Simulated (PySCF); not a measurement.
Gas-phase reaction: AlHCl2 + H2O2 = AlCl2OH + H2O

Method: PySCF energies plus ideal-gas RRHO corrections (1 bar). S°(298 K) at PBE0/def2-TZVP differs from the NASA 1993 table for H2O2 (-8 J/mol/K); whether the harmonic model or the table's entry is off was not settled. † marks an energy on the PBE0/def2-TZVP geometry and frequencies; other levels use their own. MP2 and CCSD(T) freeze the core. 6-31G* has spherical d functions here. All species are closed-shell singlets. B3LYP is the form with VWN-RPA correlation. No R ln 2 is added for the mirror-image form of H2O2. AlHCl2, AlCl2OH: computed as isolated molecules; such fragments, hydroxides, amides, oligomers or adducts are transient or little studied in the gas. MP2 isn't extrapolated to the basis-set limit; its ΔH°(298 K) is -462.4 kJ in def2-SVP and -490.8 kJ in def2-TZVPP. CCSD(T) isn't extrapolated to the basis-set limit; its ΔH°(298 K) is -436.7 kJ in def2-SVP and -465.4 kJ in def2-TZVPP. The harmonic model lacks anharmonicity and excited electronic states, which grow with temperature; levels with a mode under 35 cm⁻¹ are left out. Internal rotation in H2O2 is treated as a harmonic vibration of one conformer, which makes the entropy rough.

| level | ΔE electronic, kJ | ΔH°(298 K), kJ | ΔS°(298 K), J/K | ΔG°(1400 K), kJ |
|---|---|---|---|---|
| B3LYP/6-31G* | -410 | -403 | -4 | -402 |
| B3LYP/def2-TZVP† | -452 | -445 | -4 | -445 |
| CCSD(T)/def2-SVP† | -444 | -437 | -4 | -437 |
| HF/def2-TZVP† | -482 | -475 | -4 | -475 |
| M06-2X/def2-TZVP† | -476 | -469 | -4 | -469 |
| MP2/def2-SVP† | -469 | -462 | -4 | -463 |
| MP2/def2-TZVPP† | -498 | -491 | -4 | -491 |
| PBE/def2-TZVP† | -435 | -428 | -4 | -428 |
| PBE0/def2-TZVP | -453 | -446 | -4 | -447 |
| r2SCAN/def2-TZVP† | -461 | -454 | -4 | -455 |
| ωB97X-V/def2-TZVP† | -453 | -446 | -4 | -446 |
ΔH° is lowest at MP2/def2-TZVPP† and highest at B3LYP/6-31G*. No reference value is set beside these.
